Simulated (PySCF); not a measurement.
Gas-phase reaction: 4 B(CH3)3 ⇌ 2 B2H6 + 3 C4H8 (1-butene)

Method: PySCF energies plus ideal-gas RRHO corrections (1 bar). † marks an energy on the PBE0/def2-TZVP geometry and frequencies; other levels use their own. MP2 and CCSD(T) freeze the core. 6-31G* has spherical d functions here. All species are closed-shell singlets. MP2 isn't extrapolated to the basis-set limit. CCSD(T) isn't extrapolated to the basis-set limit.

| level | ΔH°(298 K), kJ |
|---|---|
| BLYP/def2-TZVP† | 516 |
| CCSD(T)/def2-SVP† | ___ |
| HF/6-31G* | 613 |
| HF/def2-TZVP† | ___ |
| M06-2X/def2-TZVP† | 545 |
| MP2/def2-SVP† | ___ |
| PBE/def2-TZVP† | 531 |
| PBE0/def2-QZVP† | 565 |
| LDA/def2-TZVP† | ___ |
| ωB97M-V/def2-TZVP† | 569 |
| ωB97X-V/def2-TZVP† | 567 |

Fill in the missing entries.


- CCSD(T)/def2-SVP†, ΔH°(298 K), kJ: 521
- HF/def2-TZVP†, ΔH°(298 K), kJ: 593
- MP2/def2-SVP†, ΔH°(298 K), kJ: 557
- LDA/def2-TZVP†, ΔH°(298 K), kJ: 545
